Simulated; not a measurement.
MgSiN₂ (Pna2₁, No. 33), treated with PBE (plane waves, PAW).

Run with plane-wave cutoff 520 eV, 6×6×8 k mesh (along the axes of the cell as run), Fermi–Dirac smearing 0.01 eV, scalar-relativistic PAW data made under PBE.

Cell (measured lattice):

```
MgN2Si
1.0
    5.27080     0.00000     0.00000
    0.00000     6.46920     0.00000
    0.00000     0.00000     4.98400
Si Mg N
4 4 8
Cartesian
  3.00067   2.42660   0.00000
  2.27013   4.04260   2.49200
  4.90553   5.66120   2.49200
  0.36527   0.80800   0.00000
  3.08078   5.67672   4.91721
  2.19002   0.79248   2.42521
  4.82542   2.44212   2.42521
  0.44538   4.02708   4.91721
  3.20781   5.46453   2.04444
  2.06299   1.00467   4.53644
  4.69839   2.22993   4.53644
  0.57241   4.23927   2.04444
  2.89156   2.61614   1.73044
  2.37924   3.85306   4.22244
  5.01464   5.85074   4.22244
  0.25616   0.61846   1.73044
```

Problem. Predict the band gap and smallest direct gap on the k points sampled.

Solution. 
band gap: 4.15 eV (indirect)
smallest direct gap on the k points sampled: 4.58 eV

Note: cell and atoms aren't relaxed at this level (largest force component 0.15 eV/Å, pressure 4.1 GPa).

Computed values are for the static lattice.
